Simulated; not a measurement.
B(CO)H3 (CH3BO). The state is a singlet with charge 0. Geometry relaxed at PBE-D4/def2-TZVP.

Cartesian coordinates in Å:
```
B -0.3128 -0.0108 0.4304
C 0.5754 0.0080 -0.7836
O 1.2463 0.0345 -1.7092
H 0.0006 0.9806 1.0626
H -0.0630 -1.0509 1.0081
H -1.4466 0.0385 -0.0084
```

(1) Estimate the harmonic wavenumbers at RKS PBE-D4/def2-TZVP (unscaled). Is this a minimum?

Results:

(1) 289, 291, 775, 778, 796, 1041, 1052, 1052, 2134, 2405, 2479, 2484 cm⁻¹. Yes, no mode is imaginary beyond noise. Zero-point energy 93.2 kJ/mol. Hardware: 2 threads of AMD EPYC 7R43 on a shared host. Wall time 23 s.
